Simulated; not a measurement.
BiOI (P4/nmm, No. 129) was calculated with dielectric-dependent PBEsol hybrid (PAW).

Run with plane-wave cutoff 460 eV, 6×6×4 k mesh (along the axes of the cell as run), Fermi–Dirac smearing 0.01 eV, scalar-relativistic PAW data made under PBE.

Cell (measured lattice):

```
CELL_PARAMETERS angstrom
      3.99399     0.00000     0.00000
      0.00000     3.99399     0.00000
      0.00000     0.00000     9.15486
ATOMIC_POSITIONS crystal
  Bi 0.50000 0.00000 0.13358
  Bi 0.00000 0.50000 0.86642
  O  0.50000 0.50000 0.00000
  O  0.00000 0.00000 0.00000
  I  0.50000 0.00000 0.66586
  I  0.00000 0.50000 0.33414
```

### Question
What does this level give for the band gap, smallest direct gap on the k points sampled and direct gap at Γ?

### Answer

- band gap: 2.17 eV
- smallest direct gap on the k points sampled: 2.45 eV
- direct gap at Γ: 2.79 eV

Note: cell and atoms aren't relaxed at this level (largest force component 0.21 eV/Å, pressure -1.6 GPa).

Spin–orbit coupling is not included; with these elements it can move the gap by several tenths of an eV or more.

The computed numbers hold no vibrational or temperature effects.

The program is a code for electronic structure.
